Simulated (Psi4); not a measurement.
# H3O+ (oxonium): CAM-B3LYP/6-311++G(2d,2p) (sweep point 8)

What is the vertical ionisation energy of H3O+ (oxonium) at CAM-B3LYP/6-311++G(2d,2p) (sweep point 8)? 

The calculation is run with Psi4 1.11.

## 1. The molecule

The species is H3O+ (4 atoms), meant as a singlet with charge +1. As SMILES, `[OH3+]`. The shape is that of a GFN2-xTB optimisation.

Bond lengths: O1–H2 0.983 Å, O1–H3 0.983 Å, O1–H4 0.984 Å. Angles: H2–O1–H3 112.0°, H2–O1–H4 112.0°, H3–O1–H4 112.0°.

## 2. The energy at CAM-B3LYP/6-311++G(2d,2p) (sweep point 8)

h3o.inp

```
memory 1.6 GB

molecule {
  1 1
  O      0.196050    -0.061020    -0.056900
  H      0.214230     0.919440     0.016470
  H     -0.413410    -0.366620    -0.765680
  H      0.003130    -0.491800     0.806120
  units angstrom
  symmetry c1
}

set globals {
  basis                6-311++G(2d,2p)
  reference            rks
  puream               true
  scf_type             pk
  dft_radial_points    99
  dft_spherical_points 590
}

energy_value = energy("cam-b3lyp")
print_variables()
```

The run is started by

```
$ psi4 h3o.inp h3o.out -n 1
```

h3o.out:

```text
[...]
  Running in c1 symmetry.
[...]
  Nuclear repulsion =   13.886771327638634
[...]
  Multiplicity = 1
[...]
  Nalpha       = 5
  Nbeta        = 5
[...]
    Number of basis functions: 57
[...]
   @RKS iter   1:   -76.63362381202691    1.16079e-01   8.19070e-03 ADIIS/DIIS
[...]
   @RKS iter   6:   -76.70441086556949   -1.77058e-07   7.98450e-07 DIIS
[...]
    Orbital Energies [Eh]
    ---------------------
    Doubly Occupied:
       1A    -19.633938     2A     -1.533979     3A     -1.010691
       4A     -1.010581     5A     -0.819433
[...]
  @RKS Final Energy:   -76.70441086556949
   => Energetics <=
    Nuclear Repulsion Energy =             13.8867713276386340
    One-Electron Energy =                -128.4622680925684222
    Two-Electron Energy =                  44.7486281368808250
    DFT Exchange-Correlation Energy =      -6.8775422375205331
    Empirical Dispersion Energy =           0.0000000000000000
    VV10 Nonlocal Energy =                  0.0000000000000000
    Total Energy =                        -76.7044108655694998
[...]
 Multipole Moments:
 ------------------------------------------------------------------------------------
     Multipole            Electronic (a.u.)      Nuclear  (a.u.)        Total (a.u.)
 ------------------------------------------------------------------------------------
 L = 1.  Multiply by 2.5417464519 to convert [e a0] to [Debye]
 Dipole X            :          0.0136948           -0.6180902           -0.6043955
 Dipole Y            :         -0.0042816            0.1923788            0.1880972
 Dipole Z            :         -0.0039589            0.1793975            0.1754386
 Magnitude           :                                                    0.6568510
[...]
```

Run time: 5.1 s. Hardware: 1 thread of Intel Xeon Platinum 8488C (Sapphire Rapids), shared host; peak memory 0.61 GiB.

## 3. Doublet [H3O]2+ at the same level

job.dat

```
memory 1600 mb

molecule {
  2 2
  O      0.196050    -0.061020    -0.056900
  H      0.214230     0.919440     0.016470
  H     -0.413410    -0.366620    -0.765680
  H      0.003130    -0.491800     0.806120
  symmetry c1
}

set globals {
  basis 6-311++G(2d,2p)
  reference uks
  puream true
  scf_type pk
  dft_radial_points 99
  dft_spherical_points 590
  maxiter 150
}

energy('cam-b3lyp')
print_variables()
```

The run is started by

```
$ psi4 job.dat job.out -n 1
```

job.out:

```text
[...]
  Running in c1 symmetry.
[...]
  Nuclear repulsion =   13.886771327638634
[...]
  Multiplicity = 2
[...]
  Nalpha       = 5
  Nbeta        = 4
[...]
    Number of basis functions: 57
[...]
   @UKS iter   1:   -75.76006654136091    9.89637e-01   4.06598e-03 DIIS/ADIIS
[...]
   @UKS iter   7:   -75.79168423356575   -1.10418e-07   6.72932e-07 DIIS
[...]
   @S^2 Observed:                7.523929165E-01
[...]
    Orbital Energies [Eh]
    ---------------------
    Alpha Occupied:
       1A    -20.234644     2A     -2.074259     3A     -1.513359
       4A     -1.513247     5A     -1.425495
    Alpha Virtual:
       6A     -0.563029     7A     -0.477786     8A     -0.477656
       9A     -0.339903    10A     -0.319351    11A     -0.319345
      12A     -0.276918    13A     -0.198503    14A     -0.183823
      15A     -0.183813    16A     -0.061452    17A     -0.061406
      18A     -0.009164    19A     -0.009114    20A      0.023754
      21A      0.181904    22A      0.258394    23A      0.258465
      24A      0.316481    25A      0.427315    26A      0.467388
[...]
  @UKS Final Energy:   -75.79168423356575
   => Energetics <=
    Nuclear Repulsion Energy =             13.8867713276386340
    One-Electron Energy =                -122.8739765488457039
    Two-Electron Energy =                  39.8202182835657723
    DFT Exchange-Correlation Energy =      -6.6246972959244532
    Empirical Dispersion Energy =           0.0000000000000000
    VV10 Nonlocal Energy =                  0.0000000000000000
    Total Energy =                        -75.7916842335657464
[...]
 Multipole Moments:
 ------------------------------------------------------------------------------------
     Multipole            Electronic (a.u.)      Nuclear  (a.u.)        Total (a.u.)
 ------------------------------------------------------------------------------------
 L = 1.  Multiply by 2.5417464519 to convert [e a0] to [Debye]
 Dipole X            :          0.0370526           -0.6180902           -0.5810376
 Dipole Y            :         -0.0116719            0.1923788            0.1807069
 Dipole Z            :         -0.0106427            0.1793975            0.1687548
 Magnitude           :                                                    0.6314569
[...]
```

Run time: 7.5 s. Hardware: 1 thread of Intel Xeon Platinum 8488C (Sapphire Rapids), shared host; peak memory 0.61 GiB.

## 4. Summary of results

Level: CAM-B3LYP/6-311++G(2d,2p) (sweep point 8).

```
                                            quantity         value
                          singlet H3O+: total energy  -76.70441 Eh
                           singlet H3O+: HOMO energy     -22.30 eV
                           singlet H3O+: LUMO energy      -6.55 eV
                         singlet H3O+: HOMO–LUMO gap      15.75 eV
                       doublet [H3O]2+: total energy  -75.79168 Eh
 doublet [H3O]2+: HOMO energy (highest over α and β)     -38.79 eV
  doublet [H3O]2+: LUMO energy (lowest over α and β)     -27.38 eV
                               doublet [H3O]2+: ⟨S²⟩         0.752
vertical ionisation energy (to the doublet dication)     24.837 eV
```

In words: Removing an electron at fixed nuclei costs 24.84 eV (573 kcal/mol). The negative HOMO energy of the first species, 22.30 eV, lies 2.54 eV below that difference.
